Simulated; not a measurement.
**Nudged elastic band run: C2HFO2**

Input file:

```yaml
crystal:
  periodic: [false, false, false]
  atoms:
    - { symbol: O, position_ang: [-0.643735, -1.94553, 0.070987] }
    - { symbol: C, position_ang: [-0.120287, -0.872689, 0.028813] }
    - { symbol: O, position_ang: [1.112417, -0.347502, -0.199526] }
    - { symbol: C, position_ang: [-0.017338, 0.583408, 0.064268] }
    - { symbol: F, position_ang: [-0.39014, 1.323874, -0.990033] }
    - { symbol: H, position_ang: [0.101283, 1.194339, 0.979392] }
basis:
  gaussian: { orbitals: def2-SVP }
hamiltonian:
  xc: pbe
  dispersion: d4
neb:
  order_check: false
  images: 5
  f_tol: 0.05
  max_iterations: 60
  final_atoms:
    - { symbol: O, position_ang: [-0.85388752, -2.14708049, -0.04951467] }
    - { symbol: C, position_ang: [-0.45727212, -1.03841064, -0.16389948] }
    - { symbol: O, position_ang: [1.09947856, 0.635125, 0.40658241] }
    - { symbol: C, position_ang: [-0.00767194, 0.21660379, -0.25146] }
    - { symbol: F, position_ang: [-0.56450198, 1.07172692, -1.14926676] }
    - { symbol: H, position_ang: [0.826055, 1.19793543, 1.16145949] }
  initial_path:
    images:
      - { positions_ang: [[-0.643735, -1.94553, 0.070987], [-0.120287, -0.872689, 0.028813], [1.112417, -0.347502, -0.199526], [-0.017338, 0.583408, 0.064268], [-0.39014, 1.323874, -0.990033], [0.101283, 1.194339, 0.979392]] }
      - { positions_ang: [[-0.6230377, -1.9306259, 0.04338891], [-0.1211959, -0.84416249, 0.0239809], [1.05789509, -0.26814269, -0.06821973], [-0.10599337, 0.5962816, 0.05160756], [-0.42283796, 1.30435634, -1.06321719], [0.25736984, 1.07819314, 0.96636056]] }
      - { positions_ang: [[-0.6023404, -1.9157218, 0.01579081], [-0.12210479, -0.81563598, 0.01914879], [1.00337318, -0.18878339, 0.06308654], [-0.19464874, 0.6091552, 0.03894711], [-0.45553592, 1.28483869, -1.13640138], [0.41345667, 0.96204728, 0.95332912]] }
      - { positions_ang: [[-0.5816431, -1.9008177, -0.01180728], [-0.12301369, -0.78710947, 0.01431669], [0.94885127, -0.10942408, 0.19439281], [-0.28330411, 0.6220288, 0.02628667], [-0.48823389, 1.26532103, -1.20958557], [0.56954351, 0.84590141, 0.94029768]] }
      - { positions_ang: [[-0.67239124, -1.9829053, -0.02437641], [-0.23443316, -0.87087653, -0.0450887], [0.99906037, 0.13875894, 0.26512267], [-0.19142672, 0.48688713, -0.06629555], [-0.51365658, 1.20078966, -1.1894793], [0.65504734, 0.96324609, 1.01401828]] }
      - { positions_ang: [[-0.76313938, -2.0649929, -0.03694554], [-0.34585264, -0.95464358, -0.10449409], [1.04926946, 0.38694197, 0.33585254], [-0.09954933, 0.35174546, -0.15887777], [-0.53907928, 1.13625829, -1.16937303], [0.74055117, 1.08059076, 1.08773889]] }
      - { positions_ang: [[-0.85388752, -2.14708049, -0.04951467], [-0.45727212, -1.03841064, -0.16389948], [1.09947856, 0.635125, 0.40658241], [-0.00767194, 0.21660379, -0.25146], [-0.56450198, 1.07172692, -1.14926676], [0.826055, 1.19793543, 1.16145949]] }
```

Launched with:

```bash
$ dft run input.yaml --threads 1 --pin off --max-ram 2048MiB --backend cpu --events-out ev --progress --plain --runs-dir out
```

Output, in part (warnings, iteration lines, the closing report on the highest movable image, with atoms numbered from 0):

```
NEB end point (image 0): max|allowed force component| = 1.842e-2 eV/Å (the criterion of neb.relax_end_points is 1.000e-2)
NEB end point (image 6): max|allowed force component| = 1.334e-2 eV/Å (the criterion of neb.relax_end_points is 1.000e-2)
NEB iter   1: max|band force component| = 1.224e1 eV/Å  barrier→ = 5.4726 eV  barrier← = 4.7868 eV  Δτ_max = 0.1982 Å  (205 SCF iters)
NEB iter   2: max|band force component| = 7.208e0 eV/Å  barrier→ = 5.0070 eV  barrier← = 4.3212 eV  Δτ_max = 0.1732 Å  (184 SCF iters)
NEB iter   3: max|band force component| = 7.876e0 eV/Å  barrier→ = 3.3036 eV  barrier← = 2.6179 eV  Δτ_max = 0.0772 Å  (178 SCF iters)
NEB iter   4: max|band force component| = 1.262e0 eV/Å  barrier→ = 3.0211 eV  barrier← = 2.3354 eV  Δτ_max = 0.0581 Å  (155 SCF iters)
NEB iter   5: max|band force component| = 8.099e-1 eV/Å  barrier→ = 2.8960 eV  barrier← = 2.2102 eV  Δτ_max = 0.0354 Å  (155 SCF iters)
NEB iter   6: max|band force component| = 1.594e0 eV/Å  barrier→ = 2.8663 eV  barrier← = 2.1806 eV  CI = image 3  Δτ_max = 0.0811 Å  (158 SCF iters)
NEB iter   7: max|band force component| = 2.271e0 eV/Å  barrier→ = 3.1578 eV  barrier← = 2.4720 eV  CI = image 3  Δτ_max = 0.0416 Å  (159 SCF iters)
NEB iter   8: max|band force component| = 1.277e0 eV/Å  barrier→ = 3.1904 eV  barrier← = 2.5047 eV  CI = image 3  Δτ_max = 0.0417 Å  (159 SCF iters)
NEB iter   9: max|band force component| = 1.137e0 eV/Å  barrier→ = 3.1156 eV  barrier← = 2.4299 eV  CI = image 3  Δτ_max = 0.0412 Å  (157 SCF iters)
NEB iter  10: max|band force component| = 1.754e0 eV/Å  barrier→ = 3.0112 eV  barrier← = 2.3255 eV  CI = image 3  Δτ_max = 0.0207 Å  (157 SCF iters)
NEB iter  11: max|band force component| = 1.051e0 eV/Å  barrier→ = 2.9525 eV  barrier← = 2.2668 eV  CI = image 3  Δτ_max = 0.0414 Å  (159 SCF iters)
NEB iter  12: max|band force component| = 1.057e0 eV/Å  barrier→ = 2.8384 eV  barrier← = 2.1527 eV  CI = image 3  Δτ_max = 0.0828 Å  (158 SCF iters)
NEB iter  13: max|band force component| = 8.605e-1 eV/Å  barrier→ = 2.6618 eV  barrier← = 1.9761 eV  CI = image 3  Δτ_max = 0.0832 Å  (163 SCF iters)
NEB iter  14: max|band force component| = 7.376e-1 eV/Å  barrier→ = 2.6023 eV  barrier← = 1.9165 eV  CI = image 3  Δτ_max = 0.0845 Å  (158 SCF iters)
NEB iter  15: max|band force component| = 6.875e-1 eV/Å  barrier→ = 2.5599 eV  barrier← = 1.8741 eV  CI = image 3  Δτ_max = 0.1638 Å  (162 SCF iters)
NEB iter  16: max|band force component| = 1.570e0 eV/Å  barrier→ = 2.6103 eV  barrier← = 1.9245 eV  CI = image 2  Δτ_max = 0.0837 Å  (168 SCF iters)
NEB iter  17: max|band force component| = 1.215e0 eV/Å  barrier→ = 2.6339 eV  barrier← = 1.9482 eV  CI = image 2  Δτ_max = 0.1694 Å  (164 SCF iters)
NEB iter  18: max|band force component| = 4.161e0 eV/Å  barrier→ = 2.5622 eV  barrier← = 1.8764 eV  CI = image 3  Δτ_max = 0.0836 Å  (178 SCF iters)
NEB iter  19: max|band force component| = 3.121e0 eV/Å  barrier→ = 2.4836 eV  barrier← = 1.7979 eV  CI = image 3  Δτ_max = 0.0822 Å  (173 SCF iters)
NEB iter  20: max|band force component| = 2.272e0 eV/Å  barrier→ = 2.5500 eV  barrier← = 1.8643 eV  CI = image 2  Δτ_max = 0.1628 Å  (155 SCF iters)
NEB iter  21: max|band force component| = 1.749e0 eV/Å  barrier→ = 2.5770 eV  barrier← = 1.8913 eV  CI = image 4  Δτ_max = 0.1674 Å  (166 SCF iters)
NEB iter  22: max|band force component| = 3.535e0 eV/Å  barrier→ = 2.6907 eV  barrier← = 2.0050 eV  CI = image 2  Δτ_max = 0.0831 Å  (157 SCF iters)
NEB iter  23: max|band force component| = 1.100e0 eV/Å  barrier→ = 2.4859 eV  barrier← = 1.8002 eV  CI = image 4  Δτ_max = 0.0623 Å  (173 SCF iters)
NEB iter  24: max|band force component| = 5.060e-1 eV/Å  barrier→ = 2.4615 eV  barrier← = 1.7758 eV  CI = image 4  Δτ_max = 0.0366 Å  (157 SCF iters)
NEB iter  25: max|band force component| = 2.053e-1 eV/Å  barrier→ = 2.4590 eV  barrier← = 1.7732 eV  CI = image 4  Δτ_max = 0.0474 Å  (161 SCF iters)
NEB iter  26: max|band force component| = 1.918e-1 eV/Å  barrier→ = 2.4569 eV  barrier← = 1.7712 eV  CI = image 4  Δτ_max = 0.0430 Å  (159 SCF iters)
NEB iter  27: max|band force component| = 5.703e-1 eV/Å  barrier→ = 2.4596 eV  barrier← = 1.7738 eV  CI = image 4  Δτ_max = 0.0217 Å  (161 SCF iters)
NEB iter  28: max|band force component| = 1.069e0 eV/Å  barrier→ = 2.4663 eV  barrier← = 1.7806 eV  CI = image 4  Δτ_max = 0.0108 Å  (162 SCF iters)
NEB iter  29: max|band force component| = 2.918e-1 eV/Å  barrier→ = 2.4684 eV  barrier← = 1.7826 eV  CI = image 4  Δτ_max = 0.0216 Å  (166 SCF iters)
NEB iter  30: max|band force component| = 2.299e-1 eV/Å  barrier→ = 2.4696 eV  barrier← = 1.7838 eV  CI = image 4  Δτ_max = 0.0216 Å  (163 SCF iters)
NEB iter  31: max|band force component| = 1.800e-1 eV/Å  barrier→ = 2.4684 eV  barrier← = 1.7826 eV  CI = image 4  Δτ_max = 0.0216 Å  (160 SCF iters)
NEB iter  32: max|band force component| = 2.101e-1 eV/Å  barrier→ = 2.4671 eV  barrier← = 1.7814 eV  CI = image 4  Δτ_max = 0.0108 Å  (161 SCF iters)
NEB iter  33: max|band force component| = 2.110e-1 eV/Å  barrier→ = 2.4666 eV  barrier← = 1.7808 eV  CI = image 4  Δτ_max = 0.0216 Å  (164 SCF iters)
NEB iter  34: max|band force component| = 2.139e-1 eV/Å  barrier→ = 2.4659 eV  barrier← = 1.7801 eV  CI = image 4  Δτ_max = 0.0430 Å  (162 SCF iters)
NEB iter  35: max|band force component| = 2.635e-1 eV/Å  barrier→ = 2.4657 eV  barrier← = 1.7800 eV  CI = image 4  Δτ_max = 0.0429 Å  (162 SCF iters)
NEB iter  36: max|band force component| = 1.170e0 eV/Å  barrier→ = 2.4657 eV  barrier← = 1.7800 eV  CI = image 4  Δτ_max = 0.0214 Å  (164 SCF iters)
NEB iter  37: max|band force component| = 3.613e-1 eV/Å  barrier→ = 2.4657 eV  barrier← = 1.7800 eV  CI = image 4  Δτ_max = 0.0424 Å  (147 SCF iters)
NEB iter  38: max|band force component| = 4.276e-1 eV/Å  barrier→ = 2.4657 eV  barrier← = 1.7799 eV  CI = image 4  Δτ_max = 0.0849 Å  (152 SCF iters)
NEB iter  39: max|band force component| = 4.350e-1 eV/Å  barrier→ = 2.4657 eV  barrier← = 1.7799 eV  CI = image 4  Δτ_max = 0.0846 Å  (142 SCF iters)
NEB iter  40: max|band force component| = 6.886e-1 eV/Å  barrier→ = 2.4657 eV  barrier← = 1.7799 eV  CI = image 4  Δτ_max = 0.0425 Å  (139 SCF iters)
NEB iter  41: max|band force component| = 3.506e-1 eV/Å  barrier→ = 2.4657 eV  barrier← = 1.7799 eV  CI = image 4  Δτ_max = 0.0428 Å  (135 SCF iters)
NEB iter  42: max|band force component| = 1.954e-1 eV/Å  barrier→ = 2.4657 eV  barrier← = 1.7799 eV  CI = image 4  Δτ_max = 0.0602 Å  (130 SCF iters)
NEB iter  43: max|band force component| = 3.392e-1 eV/Å  barrier→ = 2.4657 eV  barrier← = 1.7799 eV  CI = image 4  Δτ_max = 0.0184 Å  (133 SCF iters)
NEB iter  44: max|band force component| = 2.777e-1 eV/Å  barrier→ = 2.4657 eV  barrier← = 1.7799 eV  CI = image 4  Δτ_max = 0.0302 Å  (134 SCF iters)
NEB iter  45: max|band force component| = 7.015e-2 eV/Å  barrier→ = 2.4657 eV  barrier← = 1.7799 eV  CI = image 4  Δτ_max = 0.0345 Å  (134 SCF iters)
NEB iter  46: max|band force component| = 3.403e-2 eV/Å  barrier→ = 2.4657 eV  barrier← = 1.7799 eV  CI = image 4  Δτ_max = 0.0000 Å  (283 SCF iters)
Total energy: -8881.42159085 eV, -326.3862234199 hartree
Atom 0 at    -0.412462    -1.822109     0.185793 Å, force    -0.000035    -0.000069     0.000022 eV/Å
Atom 1 at    -0.226367    -0.676953    -0.070240 Å, force     0.000193     0.000047    -0.000017 eV/Å
Atom 2 at     0.995011     0.173397     0.354631 Å, force     0.000076    -0.000134     0.000049 eV/Å
Atom 3 at    -0.688753     0.649652    -0.316437 Å, force    -0.000269     0.000147    -0.000024 eV/Å
Atom 4 at    -0.539110     1.194784    -1.502094 Å, force     0.000029    -0.000014    -0.000017 eV/Å
Atom 5 at     0.913881     0.417129     1.302248 Å, force     0.000006     0.000021    -0.000014 eV/Å
Dipole moment:     0.154414     0.180335     0.190893 e Å
```

The run converged. The profile has 2 maxima (images 2, 4) with wells between them (image 3): this band takes more than one step, which may be the mechanism or a detour left from its start path. Neighbouring images differ by up to 2.1 eV, so the band resolves the path poorly. A vibrational analysis at the climbing image gives one clearly imaginary mode, 276i cm⁻¹: a first-order saddle point. The orbitals stay closed-shell, which can raise the energy where a bond breaks towards radicals; this wasn't checked here.

Final band (atoms are numbered from 1 in the order of the input):

| image | path coordinate (Å) | energy (eV) | C2–O3 (Å) | C4–H6 (Å) | O3–H6 (Å) |
| --- | --- | --- | --- | --- | --- |
| 0 | 0.00 | 0.00 | 1.36 | 1.11 | 2.19 |
| 1 | 1.04 | 2.10 | 1.31 | 1.21 | 1.53 |
| 2 | 2.09 | 2.25 | 1.35 | 2.36 | 0.98 |
| 3 | 3.13 | 2.10 | 1.34 | 2.45 | 0.98 |
| 4 | 4.18 | 2.47 | 1.55 | 2.29 | 0.98 |
| 5 | 5.00 | 1.07 | 2.16 | 1.93 | 0.98 |
| 6 | 5.82 | 0.69 | 2.36 | 1.91 | 0.98 |

Run time: 4.9 min on 1 thread of Arm Neoverse V2, on a shared host, peak memory 0.25 GiB.
